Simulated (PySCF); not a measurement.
Ranking problems on computed properties.

Species are written as SMILES; each is one conformer at its optimised geometry, gas phase, non-relativistic unless stated. Electronic properties by PySCF.

The conformers computed, where there is a choice (atom-mapped SMILES and torsion angles):
- `[OH:1][CH:2]1[CH2:3][CH2:4]1`: H–O1–C2–C3 147°
- `[O:1]=[CH:2][c:3]1[cH:4][cH:5][cH:6][o:7]1`: O1–C2–C3–C4 0°
- `[Cl:1][CH2:2][CH:3]1[CH2:4][CH2:5]1`: Cl1–C2–C3–C4 -79°
- `[CH2:1]=[CH:2][CH:3]=[CH2:4]`: C1–C2–C3–C4 180°
- `[SH:1][c:2]1[cH:3][cH:4][cH:5][s:6]1`: H–S1–C2–C3 -105°

(1) Rank by dipole moment, highest first (PBE0/pcSseg-1 at PBE0-D3(BJ)/def2-SVP geometries).
A. `ClCC1CC1`
B. `C1=C[Se]C=C1`
C. `O=Cc1ccco1`
D. `C1=CC=CC=C1`
E. `c1sccc1Cl`
F. `OC1CC1`

(2) Give the two extremes of that set in atomic units.

(3) Rank by smallest rotational constant, highest first (PBE0-D3(BJ)/def2-SVP).
A. `S=C=S`
B. `C=CC=C` [SMILES of the parent framework; charge -1 and doublet state]
C. `F[CH]F` [radical]
D. `C1=C[Se]C=C1`
E. `Clc1ccsc1`
F. `[B]=S` [radical]
G. `C1=CC=CC=C1`

(4) Rank by HOMO energy, lowest first (PBE0/pcSseg-1 at PBE0-D3(BJ)/def2-SVP geometries).
A. `c1cc[se]c1`
B. `[SiH4]`
C. `C1(CC1)CCl`
D. `Clc1ccsc1`
E. `OC1CC1`
F. `c1ccccc1`

(5) Rank by HOMO–LUMO gap, highest first (PBE0/pcSseg-1 at PBE0-D3(BJ)/def2-SVP geometries).
A. `[SiH4]`
B. `c1ccccc1`
C. `Clc1ccsc1`
D. `Sc1cccs1`
E. `OC1CC1`
F. `c1(C=O)ccco1`

(6) By how much do the two ends of that ranking differ?

Answers

(1) C (3.60 D), A (2.24 D), F (1.56 D), E (1.35 D), B (0.31 D), D (0.00 D).

(2) `c1ccccc1`: 0.00 au; `O=Cc1ccco1`: 1.42 au.

(3) F (23.689 GHz), C (9.683 GHz), B (3.777 GHz), A (3.265 GHz), G (2.847 GHz), D (2.349 GHz), E (1.243 GHz).

(4) B (-9.89 eV), C (-8.21 eV), E (-7.48 eV), F (-7.33 eV), D (-7.03 eV), A (-6.91 eV).

(5) A (11.05 eV), E (9.00 eV), B (7.12 eV), C (6.24 eV), D (6.00 eV), F (5.49 eV).

(6) By 5.56 eV, between `[SiH4]` and `O=Cc1ccco1`.

Wall time of the runs: PBE0-D3(BJ)/def2-SVP geometry optimisation (7 runs, 2 to 12 atoms), 2.2 to 22 s each; PBE0/pcSseg-1 NMR shielding (8 runs, 5 to 12 atoms), 1.7 to 14 s each. They ran on one thread of Intel Xeon at 2.3 GHz (where recorded). This isn't a like-for-like benchmark. Some hosts were shared with other jobs.
